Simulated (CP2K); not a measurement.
# SiH3OF (SMILES O[SiH2]F) at PM6

What is the energy change on altering one bond length of SiH3OF at PM6? 

Program for the calculation: CP2K 2026.2.

3 further runs of the same task are left out: 3 set aside as unsound or not needed.

## Step 1: Starting point

The species is SiH3OF (6 atoms), meant as a singlet with charge 0. As SMILES, `O[SiH2]F`. Geometry: relaxed at PBE0-D4/def2-TZVP. This is one conformer, not always the lowest.

Bond lengths: O1–Si2 1.630 Å, Si2–F3 1.596 Å, O1–H4 0.958 Å, Si2–H5 1.474 Å, Si2–H6 1.482 Å. Angles: O1–Si2–F3 111.0°, O1–Si2–H5 106.4°, O1–Si2–H6 111.7°, F3–Si2–H5 108.2°, F3–Si2–H6 106.0°, Si2–O1–H4 119.1°, H5–Si2–H6 113.7°.

## Step 2: A single-point energy at PM6

Input file molecule.xyz:

```xyz
6

O     -0.853500    -0.209200    -0.924100
Si     0.378300    -0.009300     0.123900
F      0.180800    -0.922800     1.417800
H     -1.714200     0.150200    -0.705600
H      1.595600    -0.458500    -0.575800
H      0.455100     1.385600     0.617600
```

Input file gas.inp:

```
&GLOBAL
   PROJECT gas
   RUN_TYPE ENERGY
   PRINT_LEVEL MEDIUM
&END GLOBAL

&FORCE_EVAL
   METHOD Quickstep
   &DFT
      ! Quickstep
      &QS
         METHOD PM6
         EPS_DEFAULT 1.0E-10
         &SE
            &COULOMB
               CUTOFF [angstrom] 50
               RC_RANGE [angstrom] 0
            &END COULOMB
            &EXCHANGE
               CUTOFF [angstrom] 50
               RC_RANGE [angstrom] 0
            &END EXCHANGE
         &END SE
      &END QS
      &POISSON
         PERIODIC NONE
         POISSON_SOLVER ANALYTIC
      &END POISSON
      ! SCF settings
      &SCF
         SCF_GUESS ATOMIC
         EPS_SCF 1.0E-07
         MAX_SCF 50
         &OT
            MINIMIZER DIIS
            PRECONDITIONER FULL_ALL
         &END OT
         &OUTER_SCF
            EPS_SCF 1.0E-07
            MAX_SCF 8
         &END OUTER_SCF
      &END SCF
      &PRINT
         &MOMENTS
            PERIODIC F
            REFERENCE COM
            MAX_MOMENT 1
         &END MOMENTS
         &MO_CUBES
            NLUMO 1
            NHOMO -1
            WRITE_CUBE F
         &END MO_CUBES
         &HIRSHFELD OFF
         &END HIRSHFELD
      &END PRINT
   &END DFT
   ! structure
   &SUBSYS
      ! box in angstrom
      &CELL
         ABC 15.3 14.3 14.3
         PERIODIC NONE
      &END CELL
      &TOPOLOGY
         COORD_FILE_NAME molecule.xyz
         COORD_FILE_FORMAT XYZ
         &CENTER_COORDINATES
         &END CENTER_COORDINATES
      &END TOPOLOGY
   &END SUBSYS
&END FORCE_EVAL
```

The run is started by

```console
$ OMP_NUM_THREADS=1 cp2k.psmp -i gas.inp > gas.out 2>&1
```

What it wrote:

```text
CP2K| version string:                                       CP2K version 2026.2
 CP2K| Input file name                                                   gas.inp

 GLOBAL| Basis set file name                                           BASIS_SET
 GLOBAL| Potential file name                                           POTENTIAL
 GLOBAL| Coordinate file name                                       molecule.xyz
 GLOBAL| Method name                                                        CP2K
 GLOBAL| Project name                                                        gas
 GLOBAL| Run type                                                         ENERGY
 GLOBAL| FFT library                                                       FFTW3
 GLOBAL| Diagonalization library                                       ScaLAPACK
 GLOBAL| Global print level                                               MEDIUM
 GLOBAL| Total number of message passing processes                             1
 GLOBAL| Number of threads for this process                                    1
 GLOBAL| CPU model name                     Intel(R) Xeon(R) Processor @ 2.50GHz

 CELL| Volume [angstrom^3]:                                          3128.697000
 CELL| Vector a [angstrom]:      15.300     0.000     0.000   |a| =    15.300000
 CELL| Vector b [angstrom]:       0.000    14.300     0.000   |b| =    14.300000
 CELL| Vector c [angstrom]:       0.000     0.000    14.300   |c| =    14.300000
 CELL| Angle (b,c), alpha [degree]:                                    90.000000
 CELL| Angle (a,c), beta  [degree]:                                    90.000000
 CELL| Angle (a,b), gamma [degree]:                                    90.000000
 CELL| Numerically orthorhombic:                                             YES
 CELL| Periodicity                                                          NONE

 GENERATE|  Preliminary Number of Bonds generated:                             0
 GENERATE|  Achieved consistency in connectivity generation.

                                   2008 - 2015

 SEMIEMPIRICAL|                             Coulomb Integral cutoff/taper values
 SEMIEMPIRICAL| Cutoff [a.u.]                                             94.486
 SEMIEMPIRICAL| Taper  [a.u.]                                             94.486
 SEMIEMPIRICAL| Range  [a.u.]                                              0.000

 SEMIEMPIRICAL|                            Exchange Integral cutoff/taper values
 SEMIEMPIRICAL| Cutoff [a.u.]                                             94.486
 SEMIEMPIRICAL| Taper  [a.u.]                                             94.486
 SEMIEMPIRICAL| Range  [a.u.]                                              0.000

 ATOMIC KIND INFORMATION

  1. Atomic kind: O                                     Number of atoms:       1

     Orbital Basis Set                                             Oxygen_STO-6G

       Number of orbital shell sets:                                           2
       Number of orbital shells:                                               2
       Number of primitive Cartesian functions:                               12
       Number of Cartesian basis functions:                                    4
       Number of spherical basis functions:                                    4
       Norm type:                                                              2

     AE Potential information for                                         Oxygen
       Gaussian exponent of the core charge distribution:               3.753049
       Electronic configuration (s p d ...):                       2   4   0   0

  2. Atomic kind: Si                                    Number of atoms:       1

     Orbital Basis Set                                            Silicon_STO-6G

       Number of orbital shell sets:                                           3
       Number of orbital shells:                                               3
       Number of primitive Cartesian functions:                               18
       Number of Cartesian basis functions:                                   10
       Number of spherical basis functions:                                    9
       Norm type:                                                              2

     AE Potential information for                                        Silicon
       Gaussian exponent of the core charge distribution:               1.623245
       Electronic configuration (s p d ...):                       2   2   0   0

  3. Atomic kind: F                                     Number of atoms:       1

     Orbital Basis Set                                           Fluorine_STO-6G

       Number of orbital shell sets:                                           2
       Number of orbital shells:                                               2
       Number of primitive Cartesian functions:                               12
       Number of Cartesian basis functions:                                    4
       Number of spherical basis functions:                                    4
       Norm type:                                                              2

     AE Potential information for                                       Fluorine
       Gaussian exponent of the core charge distribution:               3.858025
       Electronic configuration (s p d ...):                       2   5   0   0

  4. Atomic kind: H                                     Number of atoms:       3

     Orbital Basis Set                                           Hydrogen_STO-6G

       Number of orbital shell sets:                                           1
       Number of orbital shells:                                               1
       Number of primitive Cartesian functions:                                6
       Number of Cartesian basis functions:                                    1
       Number of spherical basis functions:                                    1
       Norm type:                                                              2

     AE Potential information for                                       Hydrogen
       Gaussian exponent of the core charge distribution:              12.500000
       Electronic configuration (s p d ...):                       1   0   0   0

 MOLECULE KIND INFORMATION

 All atoms are their own molecule, skipping detailed information

 TOTAL NUMBERS AND MAXIMUM NUMBERS

  Total number of            - Atomic kinds:                                   4
                             - Atoms:                                          6
                             - Shell sets:                                    10
                             - Shells:                                        10
                             - Primitive Cartesian functions:                 60
                             - Cartesian basis functions:                     21
                             - Spherical basis functions:                     20

  Maximum angular momentum of the orbital basis functions:                     2

 MODULE QUICKSTEP: ATOMIC COORDINATES IN ANGSTROM

   Atom Kind Element         X             Y             Z       Z(eff)     Mass
      1    1 O     8      6.855800      6.709400      5.979050   6.0000  15.9994
      2    2 Si   14      8.087600      6.909300      7.027050   4.0000  28.0855
      3    3 F     9      7.890100      5.995800      8.320950   7.0000  18.9984
      4    4 H     1      5.995100      7.068800      6.197550   1.0000   1.0079
      5    4 H     1      9.304900      6.460100      6.327350   1.0000   1.0079
      6    4 H     1      8.164400      8.304200      7.520750   1.0000   1.0079

 SCF PARAMETERS         Density guess:                                    ATOMIC
                        --------------------------------------------------------
                        max_scf:                                              50
                        max_scf_history:                                       0
                        max_diis:                                              4
                        --------------------------------------------------------
                        eps_scf:                                        1.00E-07
                        eps_scf_history:                                0.00E+00
                        eps_diis:                                       0.00E+00
                        eps_eigval:                                     1.00E-05
                        --------------------------------------------------------
                        level_shift [a.u.]:                             0.000000
                        --------------------------------------------------------
                        Outer loop SCF in use
                        No variables optimised in outer loop
                        eps_scf                                         1.00E-07
                        max_scf                                                8
                        No outer loop optimization
                        step_size                                       5.00E-01

 PW_GRID| Information for grid number                                          1
 PW_GRID| Cutoff [a.u.]                                                      1.0
 PW_GRID| spherical cutoff:                                                   NO
 PW_GRID|   Bounds   1             -7       7                Points:          15
 PW_GRID|   Bounds   2             -7       7                Points:          15
 PW_GRID|   Bounds   3             -7       7                Points:          15
 PW_GRID| Volume element (a.u.^3)   6.256         Volume (a.u.^3)     21113.4942
 PW_GRID| Grid span                                                    FULLSPACE

 POISSON| Solver                                                        ANALYTIC
 POISSON| Periodicity                                                       NONE

 Extrapolation method: initial_guess

 Number of electrons:                                                         20
 Number of occupied orbitals:                                                 10
 Number of molecular orbitals:                                                10

 Number of orbital functions:                                                 20
 Number of independent orbital functions:                                     20

 SCF WAVEFUNCTION OPTIMIZATION

  ----------------------------------- OT ---------------------------------------
  Minimizer      : DIIS                : direct inversion
                                         in the iterative subspace
                                         using   7 DIIS vectors
                                         safer DIIS on
  Preconditioner : FULL_ALL            : diagonalization, state selective
  Precond_solver : DEFAULT
  stepsize       :    0.15000000                  energy_gap     :    0.08000000
  eps_taylor     :   0.10000E-15                  max_taylor     :             4
  ----------------------------------- OT ---------------------------------------

  Step     Update method      Time    Convergence         Total energy    Change
  ------------------------------------------------------------------------------
     1 OT DIIS     0.15E+00    0.0     0.43138622       -28.7442417535 -2.87E+01
     2 OT DIIS     0.15E+00    0.0     0.32899465       -30.1919625682 -1.45E+00
     3 OT DIIS     0.15E+00    0.0     0.15545421       -31.5245199854 -1.33E+00
     4 OT DIIS     0.15E+00    0.0     0.12277243       -31.7342709088 -2.10E-01
     5 OT DIIS     0.15E+00    0.0     0.11945603       -31.9330626573 -1.99E-01
     6 OT DIIS     0.15E+00    0.0     0.11099789       -32.0243808719 -9.13E-02
     7 OT DIIS     0.15E+00    0.0     0.08331451       -32.1919474772 -1.68E-01
     8 OT DIIS     0.15E+00    0.0     0.05752316       -32.2710370093 -7.91E-02
     9 OT DIIS     0.15E+00    0.0     0.02618032       -32.3009338870 -2.99E-02
    10 OT DIIS     0.15E+00    0.0     0.02067791       -32.3079015950 -6.97E-03
[... 36 lines of this table left out ...]
    47 OT DIIS     0.15E+00    0.0     0.00002234       -32.3223594281 -9.93E-09
    48 OT DIIS     0.15E+00    0.0     0.00001692       -32.3223594333 -5.20E-09
    49 OT DIIS     0.15E+00    0.0     0.00001517       -32.3223594365 -3.16E-09
    50 OT DIIS     0.15E+00    0.0     0.00001131       -32.3223594410 -4.49E-09

  Leaving inner SCF loop after reaching    50 steps.

  Core-core repulsion energy [eV]:                            837.71939253643154
  Core Hamiltonian energy [eV]:                             -1479.17533994245719
  Two-electron integral energy [eV]:                         -476.16036498335035
  Electronic energy [eV]:                                   -1717.25552243413222

  Total energy [eV]:                                         -879.53612989770090

  Atomic reference energy [eV]:                               872.33411787027330
  Heat of formation [kcal/mol]:                              -166.08235600308072

  outer SCF iter =    1 RMS gradient =   0.11E-04 energy =        -32.3223594410

  ----------------------------------- OT ---------------------------------------
  Minimizer      : DIIS                : direct inversion
                                         in the iterative subspace
                                         using   7 DIIS vectors
                                         safer DIIS on
  Preconditioner : FULL_ALL            : diagonalization, state selective
  Precond_solver : DEFAULT
  stepsize       :    0.15000000                  energy_gap     :    0.08000000
  eps_taylor     :   0.10000E-15                  max_taylor     :             4
  ----------------------------------- OT ---------------------------------------

  Step     Update method      Time    Convergence         Total energy    Change
  ------------------------------------------------------------------------------
     1 OT DIIS     0.15E+00    0.0     0.00001404       -32.3223594435 -2.53E-09
     2 OT DIIS     0.15E+00    0.0     0.00000864       -32.3223594483 -4.76E-09
     3 OT DIIS     0.15E+00    0.0     0.00000206       -32.3223594513 -3.02E-09
     4 OT DIIS     0.15E+00    0.0     0.00000045       -32.3223594515 -2.12E-10
     5 OT DIIS     0.15E+00    0.0     0.00000008       -32.3223594515 -9.19E-12

  *** SCF run converged in     5 steps ***

  Core-core repulsion energy [eV]:                            837.71939253643154
  Core Hamiltonian energy [eV]:                             -1479.17937450537875
  Two-electron integral energy [eV]:                         -476.15229643048986
  Electronic energy [eV]:                                   -1717.25552272062373

  Total energy [eV]:                                         -879.53613018419219

  Atomic reference energy [eV]:                               872.33411787027330
  Heat of formation [kcal/mol]:                              -166.08236260972654

  outer SCF iter =    2 RMS gradient =   0.77E-07 energy =        -32.3223594515
  outer SCF loop converged in   2 iterations or   55 steps

 POPULATION ANALYSIS

  # Atom   Element   Kind        Atomic population                    Net charge
       1      O         1                 6.524248                     -0.524248
       2      Si        2                 3.518176                      0.481824
       3      F         3                 7.324225                     -0.324225
       4      H         4                 0.643253                      0.356747
       5      H         4                 0.987514                      0.012486
       6      H         4                 1.002584                     -0.002584
 # Total charge                          20.000000                     -0.000000

 SE_DIPOLE| Dipole type                                             non-periodic
 SE_DIPOLE| Moment [a.u.]           0.46234319      -0.60297126       0.13171475
 SE_DIPOLE| Moment [Debye]          1.17515905      -1.53259993       0.33478547
 SE_DIPOLE| Derivative [a.u.]       0.00000000       0.00000000       0.00000000

 *** WARNING in qs_scf_post_se.F:140 :: Printing of MO cube files not ***
 *** implemented for Semi-Empirical method.                           ***

 ENERGY| Total FORCE_EVAL ( QS ) energy [hartree]            -32.322359451493945

 MEMORY| Estimated peak process memory [MiB]                                 188

 -------------------------------------------------------------------------------
 ----                             MULTIGRID INFO                            ----
 -------------------------------------------------------------------------------
 total grid count     :          2352              cutoff [a.u.]            1.00

 -------------------------------------------------------------------------------
 -                                                                             -
 -                                T I M I N G                                  -
 -                                                                             -
 -------------------------------------------------------------------------------
 SUBROUTINE                       CALLS  ASD         SELF TIME        TOTAL TIME
                                MAXIMUM       AVERAGE  MAXIMUM  AVERAGE  MAXIMUM
 CP2K                                 1  1.0    0.009    0.009    1.003    1.003
 qs_energies                          1  2.0    0.000    0.000    0.974    0.974
 scf_env_do_scf                       1  3.0    0.000    0.000    0.964    0.964
 scf_env_do_scf_inner_loop           55  4.0    0.006    0.006    0.934    0.934
 qs_scf_new_mos                      55  5.0    0.001    0.001    0.850    0.850
 qs_scf_loop_do_ot                   55  6.0    0.001    0.001    0.849    0.849
 ot_scf_mini                         55  7.0    0.002    0.002    0.810    0.810
 dbcsr_multiply_generic            1185 10.3    0.050    0.050    0.725    0.725
 ot_mini                             55  8.0    0.001    0.001    0.528    0.528
 qs_ot_get_derivative                55  9.0    0.001    0.001    0.426    0.426
 make_m2s                          2370 11.3    0.025    0.025    0.343    0.343
 qs_ot_get_derivative_diag           49 10.0    0.002    0.002    0.312    0.312
 make_images                       2370 12.3    0.042    0.042    0.217    0.217
 qs_ot_get_p                         57  7.9    0.001    0.001    0.215    0.215
 multiply_cannon                   1185 11.3    0.087    0.087    0.169    0.169
 -------------------------------------------------------------------------------

 -------------------------------------------------------------------------------
```

Wall time 2.5 s (1 thread of Intel Xeon at 2.50GHz (Skylake/Cascade Lake), shared host); peak memory 0.19 GiB.

[end of part 1 of 2]
